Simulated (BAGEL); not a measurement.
# ROHF/aug-cc-pVDZ (density fitting with qzvpp-jkfit) run of CH5Si (SMILES C[SiH2])

Aim: the vertical doublet–quartet gap of CH5Si at ROHF/aug-cc-pVDZ (density fitting with qzvpp-jkfit), from 2 runs. 

The calculation is run with BAGEL 1.2.2.

2 further runs of the same task are left out: 2 set aside as unsound or not needed.

### 1 The molecule

The species is CH5Si (7 atoms), meant as a doublet with charge 0. SMILES: `C[SiH2]`. The shape is that of a PBE0-D4/def2-TZVP optimisation.

Bond lengths: C1–Si2 1.875 Å, C1–H3 1.094 Å, C1–H4 1.092 Å, C1–H5 1.092 Å, Si2–H6 1.491 Å, Si2–H7 1.490 Å. Angles: C1–Si2–H6 111.8°, C1–Si2–H7 111.8°, Si2–C1–H3 110.5°, Si2–C1–H4 110.8°, Si2–C1–H5 110.8°, H6–Si2–H7 109.5°, H3–C1–H4 108.1°, H3–C1–H5 108.2°, H4–C1–H5 108.3°.

### 2 The energy at ROHF/aug-cc-pVDZ (density fitting with qzvpp-jkfit)

File input.json:

```json
{ "bagel": [

{
  "title": "molecule",
  "basis": "aug-cc-pvdz.json",
  "df_basis": "qzvpp-jkfit",
  "angstrom": "true",
  "geometry": [
    { "atom": "C", "xyz": [   -0.122600,   -0.803200,    0.095200 ] },
    { "atom": "Si", "xyz": [    0.176200,    1.034800,    0.314000 ] },
    { "atom": "H", "xyz": [   -0.204800,   -1.054900,   -0.966600 ] },
    { "atom": "H", "xyz": [    0.699200,   -1.383300,    0.519500 ] },
    { "atom": "H", "xyz": [   -1.047100,   -1.107700,    0.589500 ] },
    { "atom": "H", "xyz": [   -0.951500,    1.846400,   -0.225700 ] },
    { "atom": "H", "xyz": [    1.450600,    1.468000,   -0.326000 ] }
  ]
},
{ "title": "rohf", "nopen": 1 },
{ "title": "print", "file": "orbitals.molden", "orbitals": "true" }

]}
```

The basis set aug-cc-pVDZ is read from a file made from the Basis Set Exchange's data (not shown).

Started as:

```sh
BAGEL_NUM_THREADS=1 BAGEL input.json > input.out
```

What it wrote:

```text
* using 1 threads per process

  ===============================================================
  ===============================================================

  *** Geometry ***

  { "atom" : "C", "xyz" : [     -0.231680,     -1.517828,      0.179902 ] },
  { "atom" : "Si", "xyz" : [      0.332970,      1.955489,      0.593374 ] },
  { "atom" : "H", "xyz" : [     -0.387016,     -1.993472,     -1.826609 ] },
  { "atom" : "H", "xyz" : [      1.321297,     -2.614058,      0.981713 ] },
  { "atom" : "H", "xyz" : [     -1.978732,     -2.093250,      1.113994 ] },
  { "atom" : "H", "xyz" : [     -1.798074,      3.489190,     -0.426511 ] },
  { "atom" : "H", "xyz" : [      2.741237,      2.774118,     -0.616051 ] },

  Number of auxiliary basis functions:      293

  Since a DF basis is specified, we compute 2- and 3-index integrals:
    o Being stored without compression. Storage requirement is 0.021 GB

  Number of basis functions:       95
  Number of electrons      :       25

    * METHOD: MOLECULE                             0.09

  *** Open-shell HF ***

  === Nuclear Repulsion ===
    55.6830771174

      * DIIS with orbital gradients will be used.

  === ROHF iteration (aug-cc-pvdz.json) ===
      0       -329.48893016          0.03843105           0.05
      1       -329.63302123          0.02105118           0.06
      2       -329.66373456          0.00864856           0.06
      3       -329.67200792          0.00175992           0.06
      4       -329.67264053          0.00042437           0.06
      5       -329.67276247          0.00013129           0.06
      6       -329.67278625          0.00002993           0.06
      7       -329.67279457          0.00001006           0.06
      8       -329.67279566          0.00000344           0.06
      9       -329.67279593          0.00000120           0.06
     10       -329.67279604          0.00000052           0.06
     11       -329.67279605          0.00000015           0.06
     12       -329.67279606          0.00000006           0.06
     13       -329.67279605          0.00000002           0.06
     14       -329.67279605          0.00000001           0.06
    * SCF iteration converged.

    * S^2 (ROHF) is 0.7500

    * Permanent dipole moment:
           (    0.053638,     0.326000,     0.057985) a.u.

    * METHOD: ROHF                                 0.94

    * METHOD: PRINT                                0.01

  ===============================================================
```

Wall time 1.2 s (1 thread of Arm Neoverse V2, shared host).

### 3 The quartet, same level

File job.json:

```json
{ "bagel": [

{
  "title": "molecule",
  "basis": "aug-cc-pvdz.json",
  "df_basis": "qzvpp-jkfit",
  "angstrom": true,
  "geometry": [
    { "atom": "C", "xyz": [   -0.122600,   -0.803200,    0.095200 ] },
    { "atom": "Si", "xyz": [    0.176200,    1.034800,    0.314000 ] },
    { "atom": "H", "xyz": [   -0.204800,   -1.054900,   -0.966600 ] },
    { "atom": "H", "xyz": [    0.699200,   -1.383300,    0.519500 ] },
    { "atom": "H", "xyz": [   -1.047100,   -1.107700,    0.589500 ] },
    { "atom": "H", "xyz": [   -0.951500,    1.846400,   -0.225700 ] },
    { "atom": "H", "xyz": [    1.450600,    1.468000,   -0.326000 ] }
  ]
},
{
  "title": "rohf",
  "nopen": 3
},
{
  "title": "print",
  "file": "orbitals.molden",
  "orbitals": true
}

]}
```

The basis set aug-cc-pVDZ is read from a file made from the Basis Set Exchange's data (not shown).

Started as:

```sh
BAGEL_NUM_THREADS=1 BAGEL job.json > job.out
```

What it wrote:

```text
* using 1 threads per process

  ===============================================================
  ===============================================================

  *** Geometry ***

  { "atom" : "C", "xyz" : [     -0.231680,     -1.517828,      0.179902 ] },
  { "atom" : "Si", "xyz" : [      0.332970,      1.955489,      0.593374 ] },
  { "atom" : "H", "xyz" : [     -0.387016,     -1.993472,     -1.826609 ] },
  { "atom" : "H", "xyz" : [      1.321297,     -2.614058,      0.981713 ] },
  { "atom" : "H", "xyz" : [     -1.978732,     -2.093250,      1.113994 ] },
  { "atom" : "H", "xyz" : [     -1.798074,      3.489190,     -0.426511 ] },
  { "atom" : "H", "xyz" : [      2.741237,      2.774118,     -0.616051 ] },

  Number of auxiliary basis functions:      293

  Since a DF basis is specified, we compute 2- and 3-index integrals:
    o Being stored without compression. Storage requirement is 0.021 GB

  Number of basis functions:       95
  Number of electrons      :       25

    * METHOD: MOLECULE                             0.09

  *** Open-shell HF ***

  === Nuclear Repulsion ===
    55.6830771174

      * DIIS with orbital gradients will be used.

  === ROHF iteration (aug-cc-pvdz.json) ===
      0       -329.02639104          0.04345834           0.05
      1       -329.15451721          0.04448800           0.06
      2       -329.26067329          0.02525586           0.06
      3       -329.34385823          0.00389774           0.06
      4       -329.35190960          0.00257823           0.06
      5       -329.35643322          0.00170603           0.06
      6       -329.35985159          0.00096961           0.06
      7       -329.36059528          0.00072865           0.06
      8       -329.36155756          0.00055333           0.06
      9       -329.36239044          0.00033796           0.06
     10       -329.36263924          0.00023993           0.06
     11       -329.36274737          0.00014154           0.06
     12       -329.36280717          0.00009034           0.06
     13       -329.36285263          0.00007231           0.06
     14       -329.36286412          0.00007787           0.06
     15       -329.36286424          0.00007529           0.06
     16       -329.36285964          0.00006423           0.06
     17       -329.36285563          0.00004573           0.06
     18       -329.36285668          0.00003026           0.06
     19       -329.36285771          0.00002378           0.06
     20       -329.36285926          0.00001734           0.06
     21       -329.36286013          0.00001073           0.06
     22       -329.36285934          0.00000652           0.06
     23       -329.36285906          0.00000454           0.06
     24       -329.36285927          0.00000415           0.06
     25       -329.36285954          0.00000423           0.06
     26       -329.36285973          0.00000434           0.06
     27       -329.36285986          0.00000409           0.06
     28       -329.36285980          0.00000395           0.06
     29       -329.36285991          0.00000391           0.06
     30       -329.36285976          0.00000401           0.06
     31       -329.36285973          0.00000365           0.06
     32       -329.36285932          0.00000274           0.06
     33       -329.36285932          0.00000181           0.06
     34       -329.36285955          0.00000134           0.06
     35       -329.36285954          0.00000088           0.06
     36       -329.36285958          0.00000066           0.06
     37       -329.36285971          0.00000045           0.06
     38       -329.36285975          0.00000022           0.06
     39       -329.36285984          0.00000011           0.06
     40       -329.36285980          0.00000006           0.06
     41       -329.36285981          0.00000005           0.06
     42       -329.36285981          0.00000005           0.06
     43       -329.36285981          0.00000005           0.06
     44       -329.36285981          0.00000005           0.06
     45       -329.36285981          0.00000005           0.06
     46       -329.36285981          0.00000004           0.06
     47       -329.36285981          0.00000002           0.06
     48       -329.36285981          0.00000001           0.06
     49       -329.36285981          0.00000001           0.06
    * SCF iteration converged.

    * S^2 (ROHF) is 3.7500

    * Permanent dipole moment:
           (    0.007096,    -0.069435,     0.409789) a.u.

    * METHOD: ROHF                                 2.92

    * METHOD: PRINT                                0.01

  ===============================================================
```

Run time: 3.3 s. Hardware: 1 thread of Arm Neoverse V2, shared host.

### 4 Outcome

At ROHF/aug-cc-pVDZ (density fitting with qzvpp-jkfit):

| quantity | value |
| --- | --- |
| doublet: total energy | -329.67280 Eh |
| doublet: dipole moment | 0.85 D |
| doublet: ⟨S²⟩ | 0.750 |
| quartet: total energy | -329.36286 Eh |
| quartet: dipole moment | 1.06 D |
| quartet: ⟨S²⟩ | 3.750 |
| vertical energy of the quartet above the doublet | 8.434 eV |

**Reading.** At this shape the quartet lies 8.43 eV (814 kJ/mol) above the doublet.
